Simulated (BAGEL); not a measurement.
# One shape, several levels: C5H6 (pent-3-en-1-yne)

Wanted: a comparison of 6 runs (HF/STO-3G, HF/3-21G, HF/def2-SVP, B3LYP/6-31G*, PBE0/def2-SVP, RI-MP2/ANO-RCC-VDZP) of C5H6 (pent-3-en-1-yne). 

The calculation is run with BAGEL 1.2.2.

## 1. The system as given

The species is C5H6 (11 atoms), meant as a singlet with charge 0. SMILES: `C#CC=CC`. Geometry: relaxed at PBE0-D4/def2-TZVP.

Bond lengths: C1–C2 1.204 Å, C2–C3 1.417 Å, C3–C4 1.335 Å, C4–C5 1.485 Å, C1–H6 1.064 Å, C3–H7 1.088 Å, C4–H8 1.087 Å, C5–H9 1.091 Å, C5–H10 1.095 Å, C5–H11 1.095 Å. Some angles: C1–C2–C3 178.4°, C2–C3–C4 124.1°, C3–C4–C5 124.4°, C2–C1–H6 179.5°, C2–C3–H7 116.4°, C4–C3–H7 119.5°, C3–C4–H8 118.4°, C5–C4–H8 117.2°, C4–C5–H9 111.7°, C4–C5–H10 110.9°.

## 2. Energy and gradient at HF/STO-3G (DC, density fitting with svp-jkfit) (run 1)

Contents of calc.json:

```json
{ "bagel": [

{
  "title": "molecule",
  "basis": "sto-3g",
  "df_basis": "svp-jkfit",
  "angstrom": false,
  "geometry": [
    { "atom": "C", "xyz": [    -2.86595864,     3.21366825,     3.78625526 ] },
    { "atom": "C", "xyz": [    -1.39669658,     2.16127977,     2.40543238 ] },
    { "atom": "C", "xyz": [     0.38588207,     0.96565005,     0.80540127 ] },
    { "atom": "C", "xyz": [    -0.17555556,    -0.91292669,    -0.78215764 ] },
    { "atom": "C", "xyz": [     1.68128933,    -2.17526374,    -2.46533670 ] },
    { "atom": "H", "xyz": [    -4.17723960,     4.13415384,     5.00097122 ] },
    { "atom": "H", "xyz": [     2.31907190,     1.65766776,     0.91424950 ] },
    { "atom": "H", "xyz": [    -2.11838299,    -1.57603159,    -0.86171511 ] },
    { "atom": "H", "xyz": [     3.57101546,    -1.37855521,    -2.24764025 ] },
    { "atom": "H", "xyz": [     1.12174143,    -1.99403901,    -4.44898222 ] },
    { "atom": "H", "xyz": [     1.77861023,    -4.20331782,    -2.06736038 ] }
  ]
},

{ "title": "hf" },

{
  "title": "force",
  "method": [
    { "title": "dhf", "gaunt": false, "breit": false }
  ]
}

]}
```

Launch:

```bash
BAGEL_NUM_THREADS=1 BAGEL calc.json > calc.out
```

Log:

```text
* using 1 threads per process

  ===============================================================
  ===============================================================

  *** Geometry ***

  { "atom" : "C", "xyz" : [     -2.865959,      3.213668,      3.786255 ] },
  { "atom" : "C", "xyz" : [     -1.396697,      2.161280,      2.405432 ] },
  { "atom" : "C", "xyz" : [      0.385882,      0.965650,      0.805401 ] },
[... 7 lines of this table left out ...]
  { "atom" : "H", "xyz" : [      1.778610,     -4.203318,     -2.067360 ] },

  Number of auxiliary basis functions:      483

  Since a DF basis is specified, we compute 2- and 3-index integrals:
    o Being stored without compression. Storage requirement is 0.004 GB

  Number of basis functions:       31
  Number of electrons      :       36

    * METHOD: MOLECULE                             0.18

  *** RHF ***

  === Nuclear Repulsion ===
   138.7451279313

      * DIIS with orbital gradients will be used.

[... 8 lines left out ...]
    * Permanent dipole moment:
[... 17 lines left out ...]
imaginary part of energy is nonzero!! Perhaps Fock is not Hermite for some reasons -6.289992182e-12
[... 5 lines left out ...]
imaginary part of energy is nonzero!! Perhaps Fock is not Hermite for some reasons 8.170180949e-12
[... 4 lines left out ...]
imaginary part of energy is nonzero!! Perhaps Fock is not Hermite for some reasons 4.149791499e-12
[... 3 lines left out ...]
    * Permanent dipole moment: Dirac Hartree-Fock
[... 2 lines left out ...]
  * Nuclear energy gradient

    o Atom   0
        x         -0.0553990806
        y          0.0409649089
        z          0.0532646331
    o Atom   1
        x          0.0769588968
        y         -0.0563387400
        z         -0.0734676087
    o Atom   2
        x         -0.0201302938
        y          0.0310652192
        z          0.0343647276
    o Atom   3
        x          0.0138418933
        y         -0.0303080247
        z         -0.0319014491
    o Atom   4
        x         -0.0194259466
        y          0.0173631295
        z          0.0214480911
    o Atom   5
        x          0.0004820244
        y         -0.0003669093
        z         -0.0004783460
    o Atom   6
        x          0.0023567034
        y          0.0008381974
        z          0.0001265919
    o Atom   7
        x         -0.0022215520
        y          0.0012145344
        z          0.0017325044
    o Atom   8
        x          0.0052905054
        y          0.0017782271
        z          0.0001791204
    o Atom   9
        x         -0.0015434402
        y         -0.0008379074
        z         -0.0050764728
    o Atom  10
        x         -0.0002097101
        y         -0.0053726351
        z         -0.0001917919
  * Gradient computed with                              7.49

    * METHOD: FORCE                               21.24

  ===============================================================
```

Wall time 22 s (1 thread of Arm Neoverse V1, shared host); peak memory 0.57 GiB.

## 3. A single-point energy at HF/3-21G (run 2)

Contents of hf.json:

```json
{ "bagel": [

{
  "title": "molecule",
  "basis": "3-21g",
  "df_basis": "qzvpp-jkfit",
  "angstrom": true,
  "geometry": [
    { "atom": "C", "xyz": [      -1.516600,       1.700600,       2.003600 ] },
    { "atom": "C", "xyz": [      -0.739100,       1.143700,       1.272900 ] },
    { "atom": "C", "xyz": [       0.204200,       0.511000,       0.426200 ] },
    { "atom": "C", "xyz": [      -0.092900,      -0.483100,      -0.413900 ] },
    { "atom": "C", "xyz": [       0.889700,      -1.151100,      -1.304600 ] },
    { "atom": "H", "xyz": [      -2.210500,       2.187700,       2.646400 ] },
    { "atom": "H", "xyz": [       1.227200,       0.877200,       0.483800 ] },
    { "atom": "H", "xyz": [      -1.121000,      -0.834000,      -0.456000 ] },
    { "atom": "H", "xyz": [       1.889700,      -0.729500,      -1.189400 ] },
    { "atom": "H", "xyz": [       0.593600,      -1.055200,      -2.354300 ] },
    { "atom": "H", "xyz": [       0.941200,      -2.224300,      -1.094000 ] }
  ]
},

{ "title": "hf", "df": false },

{ "title": "print", "file": "orbitals.molden", "orbitals": true }

]}
```

Launch:

```bash
BAGEL_NUM_THREADS=1 BAGEL hf.json > hf.out
```

Log:

```text
* using 1 threads per process

  ===============================================================
  ===============================================================

  *** Geometry ***

  { "atom" : "C", "xyz" : [     -2.865959,      3.213668,      3.786255 ] },
  { "atom" : "C", "xyz" : [     -1.396697,      2.161280,      2.405432 ] },
  { "atom" : "C", "xyz" : [      0.385882,      0.965650,      0.805401 ] },
  { "atom" : "C", "xyz" : [     -0.175556,     -0.912927,     -0.782158 ] },
  { "atom" : "C", "xyz" : [      1.681289,     -2.175264,     -2.465337 ] },
  { "atom" : "H", "xyz" : [     -4.177240,      4.134154,      5.000971 ] },
  { "atom" : "H", "xyz" : [      2.319072,      1.657668,      0.914249 ] },
  { "atom" : "H", "xyz" : [     -2.118383,     -1.576032,     -0.861715 ] },
  { "atom" : "H", "xyz" : [      3.571015,     -1.378555,     -2.247640 ] },
  { "atom" : "H", "xyz" : [      1.121741,     -1.994039,     -4.448982 ] },
  { "atom" : "H", "xyz" : [      1.778610,     -4.203318,     -2.067360 ] },

  Number of auxiliary basis functions:      483

  Since a DF basis is specified, we compute 2- and 3-index integrals:
    o Being stored without compression. Storage requirement is 0.013 GB

  Number of basis functions:       57
  Number of electrons      :       36

    * METHOD: MOLECULE                             0.18

  *** RHF ***

  === Nuclear Repulsion ===
   138.7451278425

      * DIIS with orbital gradients will be used.

  === RHF iteration (3-21g) ===
      0       -176.23840391          0.04704508           0.09
      1       -189.91524846          0.07022673           0.09
      2       -191.38332757          0.02903779           0.09
      3       -191.59900260          0.01478766           0.09
      4       -191.66987108          0.00491441           0.09
      5       -191.67775849          0.00172665           0.09
      6       -191.67867898          0.00040141           0.09
      7       -191.67873455          0.00014394           0.09
      8       -191.67874267          0.00003080           0.08
      9       -191.67874327          0.00001347           0.08
     10       -191.67874337          0.00000817           0.08
     11       -191.67874345          0.00000396           0.08
     12       -191.67874347          0.00000207           0.08
     13       -191.67874348          0.00000070           0.08
     14       -191.67874348          0.00000022           0.08
     15       -191.67874348          0.00000007           0.07
     16       -191.67874348          0.00000004           0.07
     17       -191.67874348          0.00000001           0.07
     18       -191.67874348          0.00000001           0.06
    * SCF iteration converged.

    * Permanent dipole moment:
           (   -0.118422,     0.270802,     0.284019) a.u.

    * METHOD: HF                                   1.62

    * METHOD: PRINT                                0.01

  ===============================================================
```

Run time: 1.9 s. Hardware: 1 thread of Arm Neoverse V1, shared host; peak memory 0.081 GiB.

Runs 3 to 5 aren't shown in full; the table further down has their settings and results.

## 4. A single-point energy at RI-MP2/ANO-RCC-VDZP (DKH2, density fitting with svp-jkfit) (run 6)

Contents of input.json:

```json
{ "bagel": [

{
  "title": "molecule",
  "basis": "ano-rcc-vdzp.json",
  "df_basis": "svp-jkfit",
  "angstrom": false,
  "dkh": true,
  "geometry": [
    { "atom": "C", "xyz": [ -2.86595864,  3.21366825,  3.78625526 ] },
    { "atom": "C", "xyz": [ -1.39669658,  2.16127977,  2.40543238 ] },
    { "atom": "C", "xyz": [  0.38588207,  0.96565005,  0.80540127 ] },
    { "atom": "C", "xyz": [ -0.17555556, -0.91292669, -0.78215764 ] },
    { "atom": "C", "xyz": [  1.68128933, -2.17526374, -2.46533670 ] },
    { "atom": "H", "xyz": [ -4.17723960,  4.13415384,  5.00097122 ] },
    { "atom": "H", "xyz": [  2.31907190,  1.65766776,  0.91424950 ] },
    { "atom": "H", "xyz": [ -2.11838299, -1.57603159, -0.86171511 ] },
    { "atom": "H", "xyz": [  3.57101546, -1.37855521, -2.24764025 ] },
    { "atom": "H", "xyz": [  1.12174143, -1.99403901, -4.44898222 ] },
    { "atom": "H", "xyz": [  1.77861023, -4.20331782, -2.06736038 ] }
  ]
},
{
  "title": "hf"
},
{
  "title": "mp2",
  "ncore": 5
}

]}
```

The basis set ANO-RCC-VDZP is read from a file made from the Basis Set Exchange's data (not shown).

Launch:

```bash
BAGEL_NUM_THREADS=1 BAGEL input.json > input.out
```

Log:

```text
* using 1 threads per process

  ===============================================================
  ===============================================================

  *** Geometry ***

  { "atom" : "C", "xyz" : [     -2.865959,      3.213668,      3.786255 ] },
  { "atom" : "C", "xyz" : [     -1.396697,      2.161280,      2.405432 ] },
  { "atom" : "C", "xyz" : [      0.385882,      0.965650,      0.805401 ] },
  { "atom" : "C", "xyz" : [     -0.175556,     -0.912927,     -0.782158 ] },
  { "atom" : "C", "xyz" : [      1.681289,     -2.175264,     -2.465337 ] },
  { "atom" : "H", "xyz" : [     -4.177240,      4.134154,      5.000971 ] },
  { "atom" : "H", "xyz" : [      2.319072,      1.657668,      0.914250 ] },
  { "atom" : "H", "xyz" : [     -2.118383,     -1.576032,     -0.861715 ] },
  { "atom" : "H", "xyz" : [      3.571015,     -1.378555,     -2.247640 ] },
  { "atom" : "H", "xyz" : [      1.121741,     -1.994039,     -4.448982 ] },
  { "atom" : "H", "xyz" : [      1.778610,     -4.203318,     -2.067360 ] },

  Number of auxiliary basis functions:      483

  Since a DF basis is specified, we compute 2- and 3-index integrals:
    o Being stored without compression. Storage requirement is 0.039 GB

  Number of basis functions:      100
  Number of electrons      :       36

    * METHOD: MOLECULE                             0.69

  *** RHF ***

  === Nuclear Repulsion ===
   138.7451279313

      * DIIS with orbital gradients will be used.

  === RHF iteration (ano-rcc-vdzp.json) ===
      0       -192.71268599          0.01553422           0.06
      1       -192.86571423          0.00619732           0.06
      2       -192.88383305          0.00159280           0.06
      3       -192.88560610          0.00057317           0.06
      4       -192.88577421          0.00009319           0.06
      5       -192.88578096          0.00005083           0.06
      6       -192.88578253          0.00001803           0.06
      7       -192.88578288          0.00000546           0.06
      8       -192.88578293          0.00000306           0.06
      9       -192.88578296          0.00000179           0.06
     10       -192.88578297          0.00000072           0.06
     11       -192.88578297          0.00000032           0.06
     12       -192.88578297          0.00000017           0.06
     13       -192.88578297          0.00000006           0.06
     14       -192.88578297          0.00000002           0.06
     15       -192.88578297          0.00000001           0.06
    * SCF iteration converged.

    * Permanent dipole moment:
           (   -0.148297,     0.293013,     0.312826) a.u.

    * METHOD: HF                                   2.22

  *** RHF ***

  === Nuclear Repulsion ===
   138.7451279313

      * DIIS with orbital gradients will be used.

  === RHF iteration (ano-rcc-vdzp.json) ===
      0       -192.88578297          0.00000000           0.06
    * SCF iteration converged.

    * Permanent dipole moment:
           (   -0.148297,     0.293013,     0.312826) a.u.

  === DF-MP2 calculation ===

    * freezing 5 orbitals
    * 3-index integral transformation done
    * assembly done

      MP2 correlation energy:   -0.6788856053      0.05

      MP2 total energy:       -193.5646685739

    * METHOD: MP2                                  1.23

  ===============================================================
```

Run time: 4.5 s. Hardware: 1 thread of Arm Neoverse V1, shared host; peak memory 0.15 GiB.

## 5. All runs side by side

| run | level | integral approximation | gradient kind | task | energy (Eh) | dipole moment (D) | wall time |
| --- | --- | --- | --- | --- | --- | --- | --- |
| 1 | HF/STO-3G (DC, density fitting with svp-jkfit) | svp-jkfit | analytic | gradient | -190.449209 | 0.74 | 22 s |
| 2 | HF/3-21G | none | – | energy | -191.678743 | 1.04 | 1.9 s |
| 3 | HF/def2-SVP | none | – | energy | -192.608447 | 1.13 | 12 s |
| 4 | B3LYP/6-31G* (density fitting with qzvpp-jkfit, Cartesian functions) | qzvpp-jkfit | analytic | gradient | -194.054301 | 0.95 | 17 s |
| 5 | PBE0/def2-SVP (density fitting with qzvpp-jkfit) | qzvpp-jkfit | analytic | gradient | -193.669205 | 1.10 | 17 s |
| 6 | RI-MP2/ANO-RCC-VDZP (DKH2, density fitting with svp-jkfit) | svp-jkfit | – | energy | -193.564669 | – | 4.5 s |

## 6. Summary of results

| quantity | value |
| --- | --- |
| run 6: total energy | -193.56467 Eh |
| run 6: correlation energy (5 core orbitals frozen) | -678.9 mEh |

What this shows: Among the runs that give it from their own density at one geometry, the dipole moment runs from 0.74 D (HF/STO-3G) to 1.13 D (HF/def2-SVP). Totals of different functionals can't be ranked against each other. In run 1 the basis is minimal, so dipoles, gaps and forces are rough. All runs together took 74 s, the longest 22 s.
